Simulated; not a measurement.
Reaction (substitution at a C–O bond): `N=CCO` + HCl → `N=CCCl` + H₂O

Computed with an electronic-structure code on PBE0-D4/def2-TZVP structures; ΔE is electronic, products minus reactants. CBS: MP2 limit from def2 TZ/QZ plus the TZ coupled-cluster correction, frozen cores. This one scheme is used for every species. Functionals use def2-TZVPP. Each species was taken in one conformer, which may not be the lowest.

`N=CCO`:

Z-matrix (Å, degrees):
```
C
C 1 1.493
O 1 1.390 2 112.2
H 1 1.101 2 108.1 3 122.8
H 1 1.101 2 108.2 3 -122.8
N 2 1.262 1 118.7 3 0.0
H 2 1.096 1 116.8 3 -180.0
H 3 0.971 1 105.3 2 0.0
H 6 1.016 2 112.9 1 180.0
```

HCl:

Cartesian coordinates in Å:
```
Cl -0.147 0.318 0.535
H 0.147 -0.318 -0.535
```

`N=CCCl`:

```xyz
8

N     0.149   -0.950   -1.376
C    -0.438   -0.593   -0.324
C    -0.045    0.474    0.657
Cl    1.453    1.313    0.230
H     0.998   -0.395   -1.514
H    -1.367   -1.103   -0.047
H     0.089    0.034    1.647
H    -0.838    1.221    0.727
```

H₂O:

```xyz
3

O     0.314   -0.100    0.208
H    -0.076    0.773    0.120
H    -0.238   -0.673   -0.328
```

```json
{"species": "`N=CCO`", "PBE0 energy (Eh)": "-209.01788"}
{"species": "HCl", "PBE0 energy (Eh)": "-460.66547"}
{"species": "`N=CCCl`", "PBE0 energy (Eh)": "-593.30476"}
{"species": "H₂O", "PBE0 energy (Eh)": "-76.38081"}
```

Task: Work out ΔE.

Result: ΔE = (-593.30476) + (-76.38081) − (-209.01788) − (-460.66547) = -0.00222 Eh = -5.8 kJ/mol. CCSD(T)/CBS gives -14.5 kJ/mol.

Largest T1 diagnostic among the species: 0.012.

At CCSD(T), def2-SVP lies +24.9 kJ/mol from the extrapolated value and def2-TZVPP +5.8 kJ/mol. Leaving LDA and LC-ωPBE aside and taking each functional with its dispersion term where it has one, the values, not all of them listed here, spread over 8.5 kJ/mol, from revPBE-D4 to CAM-B3LYP-D4. LDA lies +10.3 kJ/mol from PBE without D4. In def2-TZVPP, CCSD(T) changes the Hartree–Fock value by −7.4 kJ/mol (the triples alone add −1.7 kJ/mol) and MP2 changes it by −13.2 kJ/mol.

Wall times of runs on species here (2 to 9 atoms): revPBE-D4/def2-TZVPP single point (4 runs), 0.2 to 2 s each; PBE-D4/def2-TZVPP single point (4 runs), 0.25 to 2.6 s each; CAM-B3LYP-D4/def2-TZVPP single point (4 runs), 0.25 to 2.9 s each; B3LYP-D4/def2-TZVPP single point (4 runs), 0.25 to 3.9 s each; PBE0-D4/def2-TZVP relaxation (4 runs), 0.65 to 21 s each; PBE0-D4/def2-TZVP vibrational analysis (4 runs), 0.8 s to 1.7 min each. They ran on 2 threads of Arm Neoverse V1 (where recorded). Some hosts were shared with other jobs. The program was a development build.
